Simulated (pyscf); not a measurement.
Structures and frequencies: ωB97X-D3(BJ)/def2-SVP in PySCF.

Question: For the elementary gas-phase step `[S]=[SiH][Cl]` + `[H][H]` -> `[SiH2]=[S]` + `[ClH]` (singlet surface; Cl–Si, H–H broken, H–Si, Cl–H formed), what barrier and reaction energy does ωB97M-D3(BJ)/def2-TZVP give, measured from the separated reactants?

Answer: ΔE‡ = 148.7 kJ/mol, ΔE = +88.1 kJ/mol. Zero-point energy shifts the barrier by +10.2 kJ/mol. It is a four-centre exchange, with an imaginary mode of 1151i cm⁻¹. On the product side the descent ends in a complex, 28.8 kJ/mol under the separated species and 84.7 kJ/mol under the saddle at ωB97X-D3(BJ)/def2-TZVP. The same reactants have a lower exit, to HS–SiH₂–Cl (barrier +91.9 kJ/mol at ωB97M-D3(BJ)/def2-TZVP, against +148.7 kJ/mol here). One saddle was located; it need not be the lowest between these sides.
